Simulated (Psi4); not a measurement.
# SiHCl (SMILES [SiH]Cl) at DSD-PBEP86/cc-pVTZ (density fitting for correlation)

Aim: the energy change on altering one bond length of SiHCl at DSD-PBEP86/cc-pVTZ (density fitting for correlation), from 2 runs. 

Program for the calculation: Psi4 1.11.

2 further runs of the same task are left out: 2 that didn't finish.

**1. The molecule**

SiHCl has 3 atoms, charge 0, and is taken as a singlet. As SMILES, `[SiH]Cl`. The shape is that of a PBE0-D4/def2-TZVP optimisation.

Bond lengths: Si1–Cl2 2.077 Å, Si1–H3 1.529 Å. Angles: Cl2–Si1–H3 94.7°.

**2. The energy at DSD-PBEP86/cc-pVTZ (density fitting for correlation)**

Input file clhsi.xyz:

```xyz
3
ClHSi
Si    -0.548300     0.570970    -0.233910
Cl     1.275420     0.352820     0.736230
H     -0.727130    -0.923790    -0.502320
```

Input file run.py:

```python
import numpy as np
from ase.calculators.psi4 import Psi4
from ase.io import read

atoms = read('clhsi.xyz')
calc = Psi4(atoms=atoms, method='dsd-pbep86', basis='cc-pVTZ', memory='2200MB', num_threads=1, charge=0, multiplicity=1, label='clhsi')
calc.psi4.set_options({'puream': True, 'e_convergence': 1e-09, 'd_convergence': 1e-08, 'scf_type': 'pk', 'dft_radial_points': 99, 'dft_spherical_points': 590, 'num_frozen_docc': 10})
atoms.calc = calc

print(f'energy: {atoms.get_potential_energy():.6f} eV')
```

Started as:

```console
python run.py
```

clhsi.dat:

```text
[...]
  Running in c1 symmetry.
[...]
  Nuclear repulsion =   68.835515998020284
[...]
  Multiplicity = 1
[...]
  Nalpha       = 16
  Nbeta        = 16
[...]
    Number of basis functions: 82
[...]
   @RKS iter   1:  -749.54787748233434   -4.24458e-01   2.27731e-03 ADIIS/DIIS
[...]
   @RKS iter  10:  -749.56067206825401   -9.77707e-12   8.40580e-09 DIIS
[...]
    Orbital Energies [Eh]
    ---------------------
    Doubly Occupied:
       1A   -103.687656     2A    -67.912257     3A    -10.183702
       4A     -7.747747     5A     -7.746366     6A     -7.745189
       7A     -5.890204     8A     -4.079280     9A     -4.077232
      10A     -4.074444    11A     -1.010950    12A     -0.622385
      13A     -0.477363    14A     -0.440281    15A     -0.432371
      16A     -0.318155
[...]
  @RKS Final Energy:  -749.56067206825401
   => Energetics <=
    Nuclear Repulsion Energy =             68.8355159980202842
    One-Electron Energy =               -1173.9514161723459438
    Two-Electron Energy =                 369.5838158010018333
    DFT Exchange-Correlation Energy =     -14.0285876949302963
    Empirical Dispersion Energy =           0.0000000000000000
    VV10 Nonlocal Energy =                  0.0000000000000000
    Total Energy =                       -749.5606720682540072
[...]
 Multipole Moments:
 ------------------------------------------------------------------------------------
     Multipole            Electronic (a.u.)      Nuclear  (a.u.)        Total (a.u.)
 ------------------------------------------------------------------------------------
 L = 1.  Multiply by 2.5417464519 to convert [e a0] to [Debye]
 Dipole X            :          1.4789703           -1.8807319           -0.4017616
 Dipole Y            :          1.1230943           -1.1953285           -0.0722342
 Dipole Z            :          0.9353252           -1.1627930           -0.2274679
 Magnitude           :                                                    0.4673027
[...]
```

The script printed:

```text
energy: -20400.801174 eV
```

Wall time 34 s (1 thread of Intel Xeon at 2.50GHz (Skylake/Cascade Lake), shared host); peak memory 0.91 GiB.

**3. The distorted shape**

Input file job.py:

```python
import psi4

psi4.set_memory(2200000000)
psi4.set_num_threads(1)
psi4.set_output_file('psi4.out', False)

geom = psi4.geometry("""
Si    -2.06995875     1.20264060    -0.99197393
Cl     2.41019449     0.66673317     1.39127306
H     -2.40789848    -1.62204642    -1.49919532
units au
symmetry c1
no_reorient
no_com
""")

options = {'basis': 'cc-pVTZ', 'reference': 'rks', 'puream': True, 'e_convergence': 1e-09, 'd_convergence': 1e-08, 'scf_type': 'pk', 'dft_radial_points': 99, 'dft_spherical_points': 590, 'num_frozen_docc': 10}
psi4.set_options(options)

E = psi4.energy("dsd-pbep86")
print('E =', round(E, 9))
```

Started as:

```console
python job.py
```

psi4.out:

```text
[...]
  Running in c1 symmetry.
[...]
  Nuclear repulsion =   54.287710223462732
[...]
  Multiplicity = 1
[...]
  Nalpha       = 16
  Nbeta        = 16
[...]
    Number of basis functions: 82
[...]
   @RKS iter   1:  -749.46239555476154   -7.16027e-01   3.40054e-03 DIIS/ADIIS
[...]
   @RKS iter  11:  -749.50955864694197   -1.34150e-11   8.43879e-09 DIIS
[...]
    Orbital Energies [Eh]
    ---------------------
    Doubly Occupied:
       1A   -103.634822     2A    -67.976348     3A    -10.127084
       4A     -7.691506     5A     -7.689343     6A     -7.688854
       7A     -5.949745     8A     -4.138047     9A     -4.135834
      10A     -4.133060    11A     -0.917505    12A     -0.637235
      13A     -0.420365    14A     -0.372486    15A     -0.367931
      16A     -0.351055
[...]
  @RKS Final Energy:  -749.50955864694197
   => Energetics <=
    Nuclear Repulsion Energy =             54.2877102234627316
    One-Electron Energy =               -1145.2029818880805578
    Two-Electron Energy =                 355.4040450223666312
    DFT Exchange-Correlation Energy =     -13.9983320046906936
    Empirical Dispersion Energy =           0.0000000000000000
    VV10 Nonlocal Energy =                  0.0000000000000000
    Total Energy =                       -749.5095586469419686
[...]
 Multipole Moments:
 ------------------------------------------------------------------------------------
     Multipole            Electronic (a.u.)      Nuclear  (a.u.)        Total (a.u.)
 ------------------------------------------------------------------------------------
 L = 1.  Multiply by 2.5417464519 to convert [e a0] to [Debye]
 Dipole X            :        -11.4102095            9.5859853           -1.8242241
 Dipole Y            :        -26.4944617           26.5493859            0.0549242
 Dipole Z            :         -9.2538816            8.2648117           -0.9890699
 Magnitude           :                                                    2.0758299
[...]
```

The script printed:

```text
E = -749.664419022
```

It took 32 s on 1 thread of Intel Xeon at 2.50GHz (Skylake/Cascade Lake), shared host; peak memory 0.85 GiB.

**4. Results**

Level: DSD-PBEP86/cc-pVTZ (density fitting for correlation), 10 core orbitals frozen.

| quantity | value |
| --- | --- |
| first shape: total energy | -749.71562 Eh |
| first shape: HOMO energy (SCF part's orbitals) | -8.66 eV |
| first shape: LUMO energy (SCF part's orbitals) | -1.04 eV |
| first shape: HOMO–LUMO gap (SCF part's orbitals) | 7.62 eV |
| distorted shape: total energy | -749.66442 Eh |
| distorted shape: HOMO energy (SCF part's orbitals) | -9.55 eV |
| distorted shape: LUMO energy (SCF part's orbitals) | -2.19 eV |
| distorted shape: HOMO–LUMO gap (SCF part's orbitals) | 7.37 eV |
| energy change with the Si1–Cl2 bond stretched from 2.077 to 2.700 Å | 1.393 eV |

With the Si1–Cl2 bond stretched from 2.077 to 2.700 Å the energy rises by 1.39 eV (32 kcal/mol). The first shape isn't relaxed at this level, so the change isn't measured from a minimum.
